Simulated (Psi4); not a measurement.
# CH4FSi (SMILES [CH2][SiH2]F) at UMP2/6-311+G(d,p)

Aim: the vertical electron affinity of CH4FSi at UMP2/6-311+G**, from 2 runs. 

Program for the calculation: Psi4 1.11.

2 further runs of the same task are left out: 2 set aside as unsound or not needed.

### Step 1. Starting point

The species is CH4FSi (7 atoms), meant as a doublet with charge 0. As SMILES, `[CH2][SiH2]F`. Geometry: relaxed at PBE0-D4/def2-TZVP. This is one conformer, not always the lowest.

Bond lengths: C1–Si2 1.828 Å, Si2–F3 1.601 Å, C1–H4 1.085 Å, C1–H5 1.086 Å, Si2–H6 1.486 Å, Si2–H7 1.486 Å. Angles: C1–Si2–F3 109.0°, C1–Si2–H6 111.6°, C1–Si2–H7 111.7°, F3–Si2–H6 107.8°, F3–Si2–H7 107.6°, Si2–C1–H4 122.6°, Si2–C1–H5 122.3°, H6–Si2–H7 109.0°, H4–C1–H5 115.1°.

### Step 2. The energy at UMP2/6-311+G(d,p)

Contents of calc.dat:

```
memory 1600 MB

molecule m {
  0 2
  C     -0.871900     0.281100    -0.615800
  Si     0.588600    -0.157300     0.392500
  F      0.652600    -1.749500     0.550500
  H     -1.536000    -0.466000    -1.038500
  H     -1.136000     1.310700    -0.837900
  H      0.509900     0.430600     1.755300
  H      1.854000     0.282500    -0.251700
  symmetry c1
}

set basis 6-311+G**
set reference uhf
set puream true
set e_convergence 1e-09
set d_convergence 1e-08
set scf_type pk
set num_frozen_docc 7
set mp2_type conv
set maxiter 200

e = energy("mp2")
print_variables()
```

Run with:

```console
$ psi4 -i calc.dat -o calc.out -n 1
```

calc.out:

```text
[...]
  Running in c1 symmetry.
[...]
  Nuclear repulsion =  107.849747886844682
[...]
  Multiplicity = 2
[...]
  Nalpha       = 17
  Nbeta        = 16
[...]
    Number of basis functions: 98
[...]
   @UHF iter   1:  -428.51096748340541   -8.29718e-01   4.55530e-03 ADIIS/DIIS
[...]
   @UHF iter  14:  -428.63458460879099   -2.95586e-12   4.04093e-09 DIIS
[...]
   @S^2 Observed:                7.603368492E-01
[...]
    Orbital Energies [Eh]
    ---------------------
    Alpha Occupied:
       1A    -68.821058     2A    -26.280728     3A    -11.247324
       4A     -6.163664     5A     -4.272656     6A     -4.270334
       7A     -4.269965     8A     -1.583733     9A     -0.967273
      10A     -0.759600    11A     -0.665750    12A     -0.664495
      13A     -0.632446    14A     -0.589567    15A     -0.504589
      16A     -0.502559    17A     -0.396425
    Alpha Virtual:
      18A      0.056114    19A      0.070296    20A      0.075087
      21A      0.081617    22A      0.117257    23A      0.119771
      24A      0.140462    25A      0.157782    26A      0.198666
[...]
  @UHF Final Energy:  -428.63458460879099
   => Energetics <=
    Nuclear Repulsion Energy =            107.8497478868446819
    One-Electron Energy =                -808.3484190070165596
    Two-Electron Energy =                 271.8640865113808331
    Total Energy =                       -428.6345846087909877
  UHF NO Occupations:
  HONO-2 :   15  A 1.9991845
  HONO-1 :   16  A 1.9965965
[...]
 Multipole Moments:
 ------------------------------------------------------------------------------------
     Multipole            Electronic (a.u.)      Nuclear  (a.u.)        Total (a.u.)
 ------------------------------------------------------------------------------------
 L = 1.  Multiply by 2.5417464519 to convert [e a0] to [Debye]
 Dipole X            :          1.4309032           -1.7037847           -0.2728814
 Dipole Y            :         -3.8544960            4.5750282            0.7205322
 Dipole Z            :          1.2385259           -1.4740759           -0.2355499
 Magnitude           :                                                    0.8056766
[...]
	SCS-MP2 Total Energy (a.u.)        :  -429.06464299522554
	SOS-MP2 Total Energy (a.u.)        :  -429.03115898886119
	SCSN-MP2 Total Energy (a.u.)       :  -428.81138016239481
[...]
	SOS-PI-MP2 Total Energy (a.u.)     :  -429.09725471887288
[...]
	MP2 Total Energy (a.u.)            :  -429.06551527794255
[...]
```

It took 9.9 s on 1 thread of Intel Xeon Platinum 8259CL at 2.50GHz (Skylake/Cascade Lake), shared host; peak memory 0.57 GiB.

### Step 3. The singlet anion

Contents of job.py:

```python
import psi4

psi4.set_memory('1600 MB')
psi4.set_num_threads(1)
psi4.set_output_file('output.dat', False)

mol = psi4.geometry("""
-1 1
C
Si 1 1.828093
F 2 1.6013 1 108.95364
H 1 1.085294 2 122.58859 3 -1.70039
H 1 1.085888 4 115.10115 2 179.81486
H 2 1.486285 3 107.75494 1 121.27551
H 2 1.486491 6 108.99041 3 -116.52394
units angstrom
symmetry c1
""")

options = {'puream': True, 'e_convergence': 1e-09, 'd_convergence': 1e-08, 'scf_type': 'pk', 'num_frozen_docc': 7, 'mp2_type': 'conv'}
psi4.set_options(options)

energy_value = psi4.energy("mp2/6-311+G**")
print('E =', round(energy_value, 9))
```

Run with:

```console
$ python job.py
```

output.dat:

```text
[...]
  Running in c1 symmetry.
[...]
  Nuclear repulsion =  107.849738465754371
[...]
  Multiplicity = 1
[...]
  Nalpha       = 17
  Nbeta        = 17
[...]
    Number of basis functions: 98
[...]
   @RHF iter   1:  -428.40119527214443   -7.19947e-01   6.43530e-03 ADIIS/DIIS
[...]
   @RHF iter  12:  -428.61291879377228   -1.52340e-11   4.44149e-09 DIIS
[...]
    Orbital Energies [Eh]
    ---------------------
    Doubly Occupied:
       1A    -68.608296     2A    -26.099380     3A    -10.947043
       4A     -5.949315     5A     -4.058788     6A     -4.055887
       7A     -4.055146     8A     -1.403506     9A     -0.655474
      10A     -0.562411    11A     -0.484255    12A     -0.483356
      13A     -0.420631    14A     -0.310891    15A     -0.293664
      16A     -0.241658    17A     -0.039600
[...]
  @RHF Final Energy:  -428.61291879377228
   => Energetics <=
    Nuclear Repulsion Energy =            107.8497384657543705
    One-Electron Energy =                -815.5867143101520469
    Two-Electron Energy =                 279.1240570506253675
    Total Energy =                       -428.6129187937722804
[...]
 Multipole Moments:
 ------------------------------------------------------------------------------------
     Multipole            Electronic (a.u.)      Nuclear  (a.u.)        Total (a.u.)
 ------------------------------------------------------------------------------------
 L = 1.  Multiply by 2.5417464519 to convert [e a0] to [Debye]
 Dipole X            :         -0.0023890            0.0031452            0.0007561
 Dipole Y            :         -4.2081446            3.9121288           -0.2960158
 Dipole Z            :          4.9969502           -3.2713769            1.7255733
 Magnitude           :                                                    1.7507795
[...]
	SCS-MP2 Total Energy (a.u.)        :  -429.08582986781573
	SOS-MP2 Total Energy (a.u.)        :  -429.04798238268256
	SCSN-MP2 Total Energy (a.u.)       :  -428.81275351527512
[...]
	SOS-PI-MP2 Total Energy (a.u.)     :  -429.12049298083429
[...]
	MP2 Total Energy (a.u.)            :  -429.08901423993018
[...]
```

On the terminal:

```text
E = -429.08901424
```

Wall time 7.8 s (1 thread of Intel Xeon Platinum 8259CL at 2.50GHz (Skylake/Cascade Lake), shared host); peak memory 0.57 GiB.

### Step 4. Outcome

At UMP2/6-311+G**, 7 core orbitals frozen:

| quantity | value |
| --- | --- |
| doublet CH4FSi: total energy | -429.06552 Eh |
| doublet CH4FSi: HOMO energy (Hartree–Fock orbitals) (highest over α and β) | -10.79 eV |
| doublet CH4FSi: LUMO energy (Hartree–Fock orbitals) (lowest over α and β) | 1.40 eV |
| doublet CH4FSi: correlation energy (7 core orbitals frozen) | -430.9 mEh |
| doublet CH4FSi: ⟨S²⟩ of the reference determinant | 0.760 |
| singlet anion: total energy | -429.08901 Eh |
| singlet anion: HOMO energy (Hartree–Fock orbitals) | -1.08 eV |
| singlet anion: LUMO energy (Hartree–Fock orbitals) | 5.18 eV |
| singlet anion: HOMO–LUMO gap (to an unbound level, set by the basis) | 6.26 eV |
| singlet anion: correlation energy (7 core orbitals frozen) | -476.1 mEh |
| vertical electron affinity (to the singlet anion) | 0.639 eV |

**Reading.** At fixed nuclei the extra electron is bound by 0.64 eV (14.7 kcal/mol).
